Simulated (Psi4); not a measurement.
# NH3 (ammonia): PBE/aug-cc-pVDZ (sweep point 1)

Aim: the vertical singlet–triplet gap of NH3 (ammonia) at PBE/aug-cc-pVDZ (sweep point 1), from 2 runs. Input form: a Python script.

The calculation is run with Psi4 1.11.

## 1. The molecule

NH3 has 4 atoms, charge 0, and is taken as a singlet. As SMILES, `N`. The coordinates come from a PBE0-D4/def2-TZVP relaxation.

Bond lengths: N1–H2 1.013 Å, N1–H3 1.013 Å, N1–H4 1.013 Å. Angles: H2–N1–H3 107.1°, H2–N1–H4 107.1°, H3–N1–H4 107.1°.

## 2. The energy at PBE/aug-cc-pVDZ (sweep point 1)

Contents of run.py:

```python
import psi4

psi4.set_memory('1600 MB')
psi4.set_num_threads(1)
psi4.set_output_file('psi4.out', False)

m = psi4.geometry("""
0 1
N     -0.069910     0.249470     0.110930
H      0.490470    -0.301820     0.749180
H     -0.887480    -0.301940    -0.118910
H      0.466920     0.354280    -0.741200
units angstrom
symmetry c1
""")

psi4.set_options({
    'basis': 'aug-cc-pVDZ',
    'puream': True,
    'scf_type': 'pk',
    'dft_radial_points': 99,
    'dft_spherical_points': 590,
})

e_tot, wfn = psi4.energy("pbe", return_wfn=True)
print(f'total energy {e_tot:.8f} hartree = {e_tot * 27.211386:.5f} eV')
for k, v in sorted(psi4.core.scalar_variables().items()):
    print(f'{k:45s} {v:18.10f}')
```

Started as:

```
python run.py
```

psi4.out:

```text
[...]
  Running in c1 symmetry.
[...]
  Nuclear repulsion =   11.949539011427511
[...]
  Multiplicity = 1
[...]
  Nalpha       = 5
  Nbeta        = 5
[...]
    Number of basis functions: 50
[...]
   @RKS iter   1:   -56.14741683939080   -5.84542e-02   1.78514e-02 ADIIS/DIIS
[...]
   @RKS iter   7:   -56.49398488032659   -1.28764e-07   7.59427e-07 DIIS
[...]
    Orbital Energies [Eh]
    ---------------------
    Doubly Occupied:
       1A    -13.981847     2A     -0.780105     3A     -0.416048
       4A     -0.416044     5A     -0.225613
[...]
  @RKS Final Energy:   -56.49398488032659
   => Energetics <=
    Nuclear Repulsion Energy =             11.9495390114275111
    One-Electron Energy =                 -99.5755172146731979
    Two-Electron Energy =                  39.0710536238304655
    DFT Exchange-Correlation Energy =      -7.9390603009113585
    Empirical Dispersion Energy =           0.0000000000000000
    VV10 Nonlocal Energy =                  0.0000000000000000
    Total Energy =                        -56.4939848803265861
[...]
 Multipole Moments:
 ------------------------------------------------------------------------------------
     Multipole            Electronic (a.u.)      Nuclear  (a.u.)        Total (a.u.)
 ------------------------------------------------------------------------------------
 L = 1.  Multiply by 2.5417464519 to convert [e a0] to [Debye]
 Dipole X            :         -0.0727166            0.2156503            0.1429336
 Dipole Y            :          0.2594705           -0.7695439           -0.5100734
 Dipole Z            :          0.1153766           -0.3421840           -0.2268074
 Magnitude           :                                                    0.5762347
[...]
```

The script printed:

```text
total energy -56.49398488 hartree = -1537.27963 eV
CURRENT ENERGY                                    -56.4939848803
CURRENT REFERENCE ENERGY                          -56.4939848803
DD SOLVATION ENERGY                                 0.0000000000
DFT FUNCTIONAL TOTAL ENERGY                       -56.4939848803
DFT TOTAL ENERGY                                  -56.4939848803
DFT VV10 ENERGY                                     0.0000000000
DFT XC ENERGY                                      -7.9390603009
GRID ELECTRONS ALPHA                                5.0000000064
GRID ELECTRONS BETA                                 5.0000000064
GRID ELECTRONS TOTAL                               10.0000000127
NUCLEAR REPULSION ENERGY                           11.9495390114
ONE-ELECTRON ENERGY                               -99.5755172147
PCM POLARIZATION ENERGY                             0.0000000000
PE ENERGY                                           0.0000000000
SCF ITERATION ENERGY                              -56.4939848803
SCF ITERATIONS                                      7.0000000000
SCF TOTAL ENERGY                                  -56.4939848803
TWO-ELECTRON ENERGY                                39.0710536238
XC GRID RADIAL POINTS                              99.0000000000
XC GRID SPHERICAL POINTS                          590.0000000000
XC GRID TOTAL POINTS                           227107.0000000000
```

Wall time 8.1 s (1 thread of Intel Xeon at 2.70GHz, shared host); peak memory 0.58 GiB.

## 3. The triplet at the same level

Contents of job.py:

```python
import psi4

psi4.set_memory('1600 MB')
psi4.set_num_threads(1)
psi4.core.set_output_file('output.dat', False)

geom = psi4.geometry("""
0 3
N     -0.069910     0.249470     0.110930
H      0.490470    -0.301820     0.749180
H     -0.887480    -0.301940    -0.118910
H      0.466920     0.354280    -0.741200
units angstrom
symmetry c1
""")

psi4.set_options({
    'basis': 'aug-cc-pVDZ',
    'reference': 'uks',
    'puream': True,
    'scf_type': 'pk',
    'dft_radial_points': 99,
    'dft_spherical_points': 590,
    'maxiter': 100,
})

energy_value = psi4.energy('pbe')
print(f'total energy {energy_value:.8f} hartree = {energy_value * 27.211386:.5f} eV')
```

Started as:

```
python job.py
```

output.dat:

```text
[...]
  Running in c1 symmetry.
[...]
  Nuclear repulsion =   11.949539011427511
[...]
  Multiplicity = 3
[...]
  Nalpha       = 6
  Nbeta        = 4
[...]
    Number of basis functions: 50
[...]
   @UKS iter   1:   -56.15508528321753   -6.61226e-02   9.95497e-03 ADIIS/DIIS
[...]
   @UKS iter   7:   -56.26954299664550   -4.45422e-08   3.97084e-07 DIIS
[...]
   @S^2 Observed:                2.001559618E+00
[...]
    Orbital Energies [Eh]
    ---------------------
    Alpha Occupied:
       1A    -14.192171     2A     -0.958894     3A     -0.571245
       4A     -0.571241     5A     -0.467140     6A     -0.095465
    Alpha Virtual:
       7A     -0.035101     8A     -0.035101     9A      0.008555
      10A      0.045844    11A      0.047866    12A      0.047868
      13A      0.078773    14A      0.078773    15A      0.132096
      16A      0.145109    17A      0.145111    18A      0.251975
      19A      0.336755    20A      0.337482    21A      0.337483
      22A      0.385122    23A      0.397918    24A      0.397920
      25A      0.438335    26A      0.438335    27A      0.519277
[...]
  @UKS Final Energy:   -56.26954299664550
   => Energetics <=
    Nuclear Repulsion Energy =             11.9495390114275111
    One-Electron Energy =                 -97.8366381231563054
    Two-Electron Energy =                  37.4085097313349593
    DFT Exchange-Correlation Energy =      -7.7909536162516710
    Empirical Dispersion Energy =           0.0000000000000000
    VV10 Nonlocal Energy =                  0.0000000000000000
    Total Energy =                        -56.2695429966454981
[...]
 Multipole Moments:
 ------------------------------------------------------------------------------------
     Multipole            Electronic (a.u.)      Nuclear  (a.u.)        Total (a.u.)
 ------------------------------------------------------------------------------------
 L = 1.  Multiply by 2.5417464519 to convert [e a0] to [Debye]
 Dipole X            :         -0.3178025            0.2156503           -0.1021522
 Dipole Y            :          1.1340457           -0.7695439            0.3645018
 Dipole Z            :          0.5042555           -0.3421840            0.1620714
 Magnitude           :                                                    0.4117812
[...]
```

Standard output:

```text
total energy -56.26954300 hartree = -1531.17225 eV
```

It took 9.6 s on 1 thread of Intel Xeon at 2.70GHz, shared host; peak memory 0.58 GiB.

## 4. Results

At PBE/aug-cc-pVDZ (sweep point 1):

```
                                        quantity         value
                           singlet: total energy  -56.49398 Eh
                          singlet: dipole moment        1.46 D
                            singlet: HOMO energy      -6.14 eV
                            singlet: LUMO energy      -0.71 eV
                          singlet: HOMO–LUMO gap       5.43 eV
                           triplet: total energy  -56.26954 Eh
                          triplet: dipole moment        1.05 D
     triplet: HOMO energy (highest over α and β)      -2.60 eV
                                   triplet: ⟨S²⟩         2.002
vertical energy of the triplet above the singlet      6.107 eV
```

What this shows: At this shape the triplet lies 6.11 eV (589 kJ/mol) above the singlet.
